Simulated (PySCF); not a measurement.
Gas-phase reaction: 3 t-C₂H₂Cl₂ → 4 CCl + 2 CH₃Cl

Energies from PySCF, thermal terms from the rigid-rotor harmonic-oscillator model, ideal gas at 1 bar. † marks an energy on the PBE0/def2-TZVP geometry and frequencies. CCSD(T) freezes the core. Open shells (unrestricted): CCl (multiplicity 2, electronic degeneracy 4); the rest are closed-shell singlets. Spin-orbit splitting is ignored; it lowers the true energy and changes the entropy of CCl. B3LYP is the form with VWN-RPA correlation. CCSD(T) isn't extrapolated to the basis-set limit; its ΔH°(298 K) is 1556.0 kJ in def2-SVP and 1521.6 kJ in def2-TZVPP. The harmonic model lacks anharmonicity and excited electronic states, which grow with temperature; levels with a mode under 35 cm⁻¹ are left out.

ΔH° and ΔS° at 298 K: B3LYP/def2-TZVP† 1493 kJ, 498 J/K; CCSD(T)/def2-TZVPP† 1522 kJ, 498 J/K; HF/def2-TZVP† 1196 kJ, 498 J/K.

Question: With the heat capacities included, give log10 K (1 bar) at 800, 1000, 1400, 1600, 1800 K from B3LYP/def2-TZVP†, CCSD(T)/def2-TZVPP†, HF/def2-TZVP†.

Answer: 
| T (K) | B3LYP/def2-TZVP† | CCSD(T)/def2-TZVPP† | HF/def2-TZVP† |
|---|---|---|---|
| 800 | -71.6 | -73.4 | -52.2 |
| 1000 | -52.2 | -53.6 | -36.6 |
| 1400 | -30.1 | -31.2 | -19.0 |
| 1600 | -23.2 | -24.2 | -13.5 |
| 1800 | -17.9 | -18.8 | -9.3 |
